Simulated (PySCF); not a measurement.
# C₅H₃F: core binding energies at several levels of theory, part 2 of 4

PySCF 2.14.0. Atoms count from 0. Earlier steps stand in the parts before.

## Step 5: Core holes by ΔSCF: PBE0, X2C

Job settings and geometry (Å):

```
{"job": {"kind": "xps", "xc": "PBE0"}, "charge": 0, "multiplicity": 1}
C      2.562773     0.109603     0.022983
C      1.353761     0.100748    -0.086785
C     -0.039855     0.062122    -0.179978
C     -1.166866     0.415451    -0.761631
C     -1.297159    -0.435145     0.419652
F     -1.728556     0.113968     1.596683
H      3.633373     0.126584     0.115062
H     -1.665552     0.982520    -1.544836
H     -1.594241    -1.492844     0.383795
```

Level: delta-SCF UKS PBE0, pcX-2 on the ionised atom, pcseg-1 elsewhere, spin-free X2C.

Output:

```text
ground state, core basis on atom 0 (C), 130 functions
  cycle   1  E = -291.76130614  |g| = 4.74e-01
  cycle   2  E = -291.73767618  |g| = 6.21e-01
  cycle   3  E = -291.80348122  |g| = 9.89e-02
  cycle   4  E = -291.80499610  |g| = 5.80e-02
  cycle   5  E = -291.80580724  |g| = 1.82e-02
  cycle   6  E = -291.80588117  |g| = 4.10e-03
  cycle   7  E = -291.80588445  |g| = 1.90e-03
  cycle   8  E = -291.80588486  |g| = 2.58e-04
  E(ground) = -291.80561572 Eh
hole in C 1s of atom 0
  cycle   1  E = -280.55731291  |g| = 1.51e+00
  cycle   2  E = -279.11922086  |g| = 2.11e+00
  cycle   3  E = -280.95581556  |g| = 5.47e-01
  cycle   4  E = -281.07777737  |g| = 3.14e-01
  cycle   5  E = -281.12330826  |g| = 1.63e-01
  cycle   6  E = -281.13529544  |g| = 2.77e-02
  cycle   7  E = -281.13581130  |g| = 1.03e-02
  cycle   8  E = -281.13591203  |g| = 7.10e-03
  cycle   9  E = -281.13598061  |g| = 3.45e-03
  cycle  10  E = -281.13605100  |g| = 9.11e-04
  cycle  11  E = -281.13605333  |g| = 4.53e-04
  E(ion) = -281.13577597 Eh   <S^2> = 0.8073   hole on atom = 1.000   binding energy = 290.341 eV
ground state, core basis on atom 1 (C), 130 functions
  cycle   1  E = -291.80735050  |g| = 6.28e-02
  cycle   2  E = -291.80673444  |g| = 5.54e-02
  cycle   3  E = -291.80697299  |g| = 4.58e-02
  cycle   4  E = -291.80750476  |g| = 2.10e-03
  cycle   5  E = -291.80750534  |g| = 3.21e-04
  E(ground) = -291.80733692 Eh
hole in C 1s of atom 1
  cycle   1  E = -280.55247616  |g| = 1.52e+00
  cycle   2  E = -279.67641458  |g| = 1.93e+00
  cycle   3  E = -280.93438440  |g| = 6.33e-01
  cycle   4  E = -281.07479854  |g| = 2.73e-01
  cycle   5  E = -281.10841754  |g| = 7.61e-02
  cycle   6  E = -281.11138132  |g| = 2.81e-02
  cycle   7  E = -281.11183323  |g| = 1.24e-02
  cycle   8  E = -281.11200190  |g| = 5.47e-03
  cycle   9  E = -281.11213540  |g| = 3.75e-03
  cycle  10  E = -281.11220141  |g| = 2.05e-03
  cycle  11  E = -281.11221489  |g| = 7.93e-04
  cycle  12  E = -281.11221671  |g| = 5.67e-04
  cycle  13  E = -281.11221792  |g| = 2.65e-04
  E(ion) = -281.11204439 Eh   <S^2> = 0.8115   hole on atom = 1.000   binding energy = 291.034 eV
ground state, core basis on atom 2 (C), 130 functions
  cycle   1  E = -291.80701448  |g| = 6.11e-02
  cycle   2  E = -291.80695896  |g| = 2.66e-02
  cycle   3  E = -291.80698112  |g| = 2.47e-02
  cycle   4  E = -291.80711318  |g| = 5.42e-03
  cycle   5  E = -291.80712158  |g| = 7.60e-04
  cycle   6  E = -291.80712038  |g| = 2.07e-04
  E(ground) = -291.80692982 Eh
hole in C 1s of atom 2
  cycle   1  E = -280.52666982  |g| = 1.53e+00
  cycle   2  E = -279.67250035  |g| = 1.94e+00
  cycle   3  E = -280.93781572  |g| = 5.77e-01
  cycle   4  E = -281.02840186  |g| = 3.51e-01
  cycle   5  E = -281.08603126  |g| = 9.82e-02
  cycle   6  E = -281.09023312  |g| = 3.26e-02
  cycle   7  E = -281.09083961  |g| = 9.33e-03
  cycle   8  E = -281.09093074  |g| = 4.71e-03
  cycle   9  E = -281.09098256  |g| = 3.40e-03
  cycle  10  E = -281.09103730  |g| = 1.89e-03
  cycle  11  E = -281.09106384  |g| = 7.59e-04
  cycle  12  E = -281.09106709  |g| = 3.64e-04
  E(ion) = -281.09091691 Eh   <S^2> = 0.7957   hole on atom = 1.000   binding energy = 291.598 eV
ground state, core basis on atom 3 (C), 130 functions
  cycle   1  E = -291.80557189  |g| = 6.31e-02
  cycle   2  E = -291.80515734  |g| = 4.84e-02
  cycle   3  E = -291.80541731  |g| = 3.62e-02
  cycle   4  E = -291.80573846  |g| = 5.74e-03
  cycle   5  E = -291.80574593  |g| = 6.46e-04
  cycle   6  E = -291.80574647  |g| = 1.83e-04
  E(ground) = -291.80542652 Eh
hole in C 1s of atom 3
  cycle   1  E = -280.53972280  |g| = 1.52e+00
  cycle   2  E = -279.39895014  |g| = 2.04e+00
  cycle   3  E = -280.94826214  |g| = 5.54e-01
  cycle   4  E = -281.01681209  |g| = 4.24e-01
  cycle   5  E = -281.10718306  |g| = 1.58e-01
  cycle   6  E = -281.11919063  |g| = 2.92e-02
  cycle   7  E = -281.11952739  |g| = 1.19e-02
  cycle   8  E = -281.11960792  |g| = 3.88e-03
  cycle   9  E = -281.11963517  |g| = 2.21e-03
  cycle  10  E = -281.11965048  |g| = 1.53e-03
  cycle  11  E = -281.11965789  |g| = 4.74e-04
  E(ion) = -281.11933986 Eh   <S^2> = 0.7853   hole on atom = 1.000   binding energy = 290.783 eV
ground state, core basis on atom 4 (C), 130 functions
  cycle   1  E = -291.80847404  |g| = 6.27e-02
  cycle   2  E = -291.80835874  |g| = 3.47e-02
  cycle   3  E = -291.80845035  |g| = 2.73e-02
  cycle   4  E = -291.80860379  |g| = 7.03e-03
  cycle   5  E = -291.80861735  |g| = 9.34e-04
  cycle   6  E = -291.80861666  |g| = 2.76e-04
  E(ground) = -291.80838936 Eh
hole in C 1s of atom 4
  cycle   1  E = -280.48452114  |g| = 1.52e+00
  cycle   2  E = -278.96385353  |g| = 2.30e+00
  cycle   3  E = -280.92352604  |g| = 4.67e-01
  cycle   4  E = -280.96854889  |g| = 3.72e-01
  cycle   5  E = -281.02906146  |g| = 1.51e-01
  cycle   6  E = -281.03978039  |g| = 5.43e-02
  cycle   7  E = -281.04093602  |g| = 9.54e-03
  cycle   8  E = -281.04097638  |g| = 3.24e-03
  cycle   9  E = -281.04098461  |g| = 1.69e-03
  cycle  10  E = -281.04098732  |g| = 9.44e-04
  cycle  11  E = -281.04098811  |g| = 5.96e-04
  cycle  12  E = -281.04098782  |g| = 1.39e-04
  E(ion) = -281.04075729 Eh   <S^2> = 0.7663   hole on atom = 1.000   binding energy = 293.002 eV
ground state, core basis on atom 5 (F), 130 functions
  cycle   1  E = -291.85400847  |g| = 1.11e-01
  cycle   2  E = -291.85379453  |g| = 5.27e-02
  cycle   3  E = -291.85385606  |g| = 4.94e-02
  cycle   4  E = -291.85421032  |g| = 3.62e-03
  cycle   5  E = -291.85421439  |g| = 1.25e-03
  cycle   6  E = -291.85421382  |g| = 3.12e-04
  E(ground) = -291.85378933 Eh
hole in F 1s of atom 5
  cycle   1  E = -265.54309578  |g| = 2.60e+00
  cycle   2  E = -265.38335159  |g| = 2.16e+00
  cycle   3  E = -266.34803288  |g| = 4.84e-01
  cycle   4  E = -266.40227699  |g| = 3.20e-01
  cycle   5  E = -266.44991977  |g| = 8.33e-02
  cycle   6  E = -266.45272404  |g| = 4.04e-02
  cycle   7  E = -266.45354045  |g| = 3.83e-03
  cycle   8  E = -266.45354757  |g| = 1.41e-03
  cycle   9  E = -266.45354830  |g| = 8.55e-04
  cycle  10  E = -266.45354917  |g| = 1.18e-04
  E(ion) = -266.45317912 Eh   <S^2> = 0.7559   hole on atom = 1.000   binding energy = 691.186 eV
```

Wall time 60 s (1 thread of Arm Neoverse N1, shared host); peak memory 0.47 GiB.

The holes in one table. −ε is the ground-state orbital energy:

| hole | stands for | environment | ΔSCF (eV) | −ε (eV) | ⟨S²⟩ |
| --- | --- | --- | --- | --- | --- |
| C1s on C0 | C0 | terminal alkyne carbon | 290.34 | 279.1 | 0.807 |
| C1s on C1 | C1 | alkyne carbon | 291.03 | 279.3 | 0.811 |
| C1s on C2 | C2 | fully substituted alkene carbon | 291.60 | 280.0 | 0.796 |
| C1s on C3 | C3 | alkene CH | 290.78 | 279.6 | 0.785 |
| C1s on C4 | C4 | three-membered-ring carbon bearing a halogen | 293.00 | 281.2 | 0.766 |
| F1s on F5 | F5 | fluorine on an sp3 carbon | 691.19 | 674.2 | 0.756 |

## Step 6: Core holes by ΔSCF: PBE, X2C

The job, as its differences from that of step 5:

```diff
@@ -1,2 +1,2 @@
-{"job": {"kind": "xps", "xc": "PBE0"}, "charge": 0, "multiplicity": 1}
+{"job": {"kind": "xps", "xc": "PBE"}, "charge": 0, "multiplicity": 1}
 C      2.562773     0.109603     0.022983
```

Method: delta-SCF UKS PBE, pcX-2 on the ionised atom, pcseg-1 elsewhere, spin-free X2C.

Output:

```text
ground state, core basis on atom 0 (C), 130 functions
  cycle   1  E = -291.74462463  |g| = 5.28e-01
  cycle   2  E = -291.67076637  |g| = 8.27e-01
  cycle   3  E = -291.79249616  |g| = 2.16e-01
  cycle   4  E = -291.80164829  |g| = 1.07e-01
  cycle   5  E = -291.80454377  |g| = 3.57e-02
  cycle   6  E = -291.80481570  |g| = 1.11e-02
  cycle   7  E = -291.80484238  |g| = 4.58e-03
  cycle   8  E = -291.80484803  |g| = 8.79e-04
  cycle   9  E = -291.80484816  |g| = 1.68e-04
  E(ground) = -291.80452484 Eh
hole in C 1s of atom 0
  cycle   1  E = -280.57264025  |g| = 1.52e+00
  cycle   2  E = -276.57931494  |g| = 3.00e+00
  cycle   3  E = -280.72737157  |g| = 8.96e-01
  cycle   4  E = -280.82525978  |g| = 8.42e-01
  cycle   5  E = -281.09232923  |g| = 3.45e-01
  cycle   6  E = -281.14998291  |g| = 6.29e-02
  cycle   7  E = -281.15060253  |g| = 5.92e-02
  cycle   8  E = -281.15246054  |g| = 1.01e-02
  cycle   9  E = -281.15251158  |g| = 3.25e-03
  cycle  10  E = -281.15251694  |g| = 1.51e-03
  cycle  11  E = -281.15252123  |g| = 7.25e-04
  cycle  12  E = -281.15252098  |g| = 5.79e-04
  cycle  13  E = -281.15252142  |g| = 9.17e-05
  E(ion) = -281.15218665 Eh   <S^2> = 0.7834   hole on atom = 1.000   binding energy = 289.865 eV
ground state, core basis on atom 1 (C), 130 functions
  cycle   1  E = -291.80591544  |g| = 7.81e-02
  cycle   2  E = -291.80369557  |g| = 9.78e-02
  cycle   3  E = -291.80426212  |g| = 8.46e-02
  cycle   4  E = -291.80608288  |g| = 1.42e-02
  cycle   5  E = -291.80614270  |g| = 3.68e-03
  cycle   6  E = -291.80614641  |g| = 5.10e-04
  cycle   7  E = -291.80614555  |g| = 1.90e-04
  E(ground) = -291.80595746 Eh
hole in C 1s of atom 1
  cycle   1  E = -280.56728765  |g| = 1.53e+00
  cycle   2  E = -275.09978002  |g| = 3.60e+00
  cycle   3  E = -280.27786150  |g| = 1.30e+00
  cycle   4  E = -280.70201966  |g| = 9.14e-01
  cycle   5  E = -281.02008147  |g| = 4.65e-01
  cycle   6  E = -281.09948383  |g| = 2.20e-01
  cycle   7  E = -281.12526538  |g| = 9.26e-02
  cycle   8  E = -281.12883603  |g| = 2.56e-02
  cycle   9  E = -281.12909282  |g| = 1.25e-02
  cycle  10  E = -281.12916935  |g| = 4.46e-03
  cycle  11  E = -281.12918396  |g| = 1.70e-03
  cycle  12  E = -281.12918798  |g| = 9.39e-04
  cycle  13  E = -281.12919006  |g| = 4.25e-04
  E(ion) = -281.12899491 Eh   <S^2> = 0.7798   hole on atom = 1.000   binding energy = 290.535 eV
ground state, core basis on atom 2 (C), 130 functions
  cycle   1  E = -291.80520417  |g| = 7.57e-02
  cycle   2  E = -291.80475131  |g| = 4.93e-02
  cycle   3  E = -291.80436171  |g| = 6.17e-02
  cycle   4  E = -291.80526999  |g| = 1.62e-02
  cycle   5  E = -291.80534275  |g| = 2.75e-03
  cycle   6  E = -291.80534502  |g| = 9.84e-04
  cycle   7  E = -291.80534564  |g| = 3.17e-04
  E(ground) = -291.80513694 Eh
hole in C 1s of atom 2
  cycle   1  E = -280.54131011  |g| = 1.54e+00
  cycle   2  E = -278.76231680  |g| = 2.46e+00
  cycle   3  E = -280.75039479  |g| = 8.63e-01
  cycle   4  E = -280.87964508  |g| = 6.21e-01
  cycle   5  E = -281.04900487  |g| = 3.16e-01
  cycle   6  E = -281.10155968  |g| = 9.79e-02
  cycle   7  E = -281.10597752  |g| = 4.09e-02
  cycle   8  E = -281.10691180  |g| = 1.80e-02
  cycle   9  E = -281.10704450  |g| = 3.68e-03
  cycle  10  E = -281.10705277  |g| = 8.50e-04
  cycle  11  E = -281.10705482  |g| = 3.76e-04
  E(ion) = -281.10689734 Eh   <S^2> = 0.7715   hole on atom = 1.000   binding energy = 291.114 eV
ground state, core basis on atom 3 (C), 130 functions
  cycle   1  E = -291.80404420  |g| = 7.79e-02
  cycle   2  E = -291.80239465  |g| = 8.34e-02
  cycle   3  E = -291.80292588  |g| = 6.98e-02
  cycle   4  E = -291.80426657  |g| = 7.78e-03
  cycle   5  E = -291.80428141  |g| = 2.64e-03
  cycle   6  E = -291.80428305  |g| = 6.74e-04
  cycle   7  E = -291.80428277  |g| = 1.58e-04
  E(ground) = -291.80389085 Eh
hole in C 1s of atom 3
  cycle   1  E = -280.55505221  |g| = 1.53e+00
  cycle   2  E = -278.15328226  |g| = 2.62e+00
  cycle   3  E = -280.76300518  |g| = 8.14e-01
  cycle   4  E = -280.79968534  |g| = 7.45e-01
  cycle   5  E = -281.07956226  |g| = 3.28e-01
  cycle   6  E = -281.13222684  |g| = 8.66e-02
  cycle   7  E = -281.13415614  |g| = 4.56e-02
  cycle   8  E = -281.13512891  |g| = 7.77e-03
  cycle   9  E = -281.13516231  |g| = 3.70e-03
  cycle  10  E = -281.13516935  |g| = 9.81e-04
  cycle  11  E = -281.13517006  |g| = 3.92e-04
  E(ion) = -281.13477749 Eh   <S^2> = 0.7730   hole on atom = 1.000   binding energy = 290.321 eV
ground state, core basis on atom 4 (C), 130 functions
  cycle   1  E = -291.80688027  |g| = 7.80e-02
  cycle   2  E = -291.80631787  |g| = 6.13e-02
  cycle   3  E = -291.80645764  |g| = 5.34e-02
  cycle   4  E = -291.80695274  |g| = 2.22e-02
  cycle   5  E = -291.80707404  |g| = 2.96e-03
  cycle   6  E = -291.80707438  |g| = 1.00e-03
  cycle   7  E = -291.80707636  |g| = 3.29e-04
  E(ground) = -291.80679185 Eh
hole in C 1s of atom 4
  cycle   1  E = -280.50097073  |g| = 1.53e+00
  cycle   2  E = -276.20024984  |g| = 3.17e+00
  cycle   3  E = -279.75667164  |g| = 1.71e+00
  cycle   4  E = -280.97832050  |g| = 4.74e-01
  cycle   5  E = -280.99701242  |g| = 3.98e-01
  cycle   6  E = -281.05537063  |g| = 9.29e-02
  cycle   7  E = -281.05813045  |g| = 4.68e-02
  cycle   8  E = -281.05929052  |g| = 1.82e-02
  cycle   9  E = -281.05943670  |g| = 7.52e-03
  cycle  10  E = -281.05946225  |g| = 2.97e-03
  cycle  11  E = -281.05946713  |g| = 4.61e-04
  E(ion) = -281.05917545 Eh   <S^2> = 0.7627   hole on atom = 1.000   binding energy = 292.458 eV
ground state, core basis on atom 5 (F), 130 functions
  cycle   1  E = -291.85270054  |g| = 1.40e-01
  cycle   2  E = -291.85171264  |g| = 9.24e-02
  cycle   3  E = -291.85162490  |g| = 9.58e-02
  cycle   4  E = -291.85295363  |g| = 1.42e-02
  cycle   5  E = -291.85300937  |g| = 2.40e-03
  cycle   6  E = -291.85301179  |g| = 1.07e-03
  cycle   7  E = -291.85301297  |g| = 4.23e-04
  E(ground) = -291.85246008 Eh
hole in F 1s of atom 5
  cycle   1  E = -265.54701274  |g| = 2.62e+00
  cycle   2  E = -264.44358876  |g| = 2.69e+00
  cycle   3  E = -265.92194895  |g| = 9.76e-01
  cycle   4  E = -266.15778441  |g| = 7.09e-01
  cycle   5  E = -266.33117625  |g| = 4.86e-01
  cycle   6  E = -266.45709564  |g| = 9.31e-02
  cycle   7  E = -266.46031622  |g| = 3.89e-02
  cycle   8  E = -266.46100311  |g| = 1.46e-02
  cycle   9  E = -266.46111660  |g| = 3.96e-03
  cycle  10  E = -266.46112493  |g| = 9.29e-04
  cycle  11  E = -266.46112540  |g| = 2.46e-04
  E(ion) = -266.46065357 Eh   <S^2> = 0.7547   hole on atom = 1.000   binding energy = 690.946 eV
```

It took 33 s on 1 thread of Arm Neoverse N1, shared host; peak memory 0.47 GiB.

The holes in one table. −ε is the ground-state orbital energy:

| hole | stands for | environment | ΔSCF (eV) | −ε (eV) | ⟨S²⟩ |
| --- | --- | --- | --- | --- | --- |
| C1s on C0 | C0 | terminal alkyne carbon | 289.86 | 269.7 | 0.783 |
| C1s on C1 | C1 | alkyne carbon | 290.53 | 269.9 | 0.780 |
| C1s on C2 | C2 | fully substituted alkene carbon | 291.11 | 270.6 | 0.772 |
| C1s on C3 | C3 | alkene CH | 290.32 | 270.2 | 0.773 |
| C1s on C4 | C4 | three-membered-ring carbon bearing a halogen | 292.46 | 271.8 | 0.763 |
| F1s on F5 | F5 | fluorine on an sp3 carbon | 690.95 | 660.2 | 0.755 |

(Continued in part 3 of 4.)
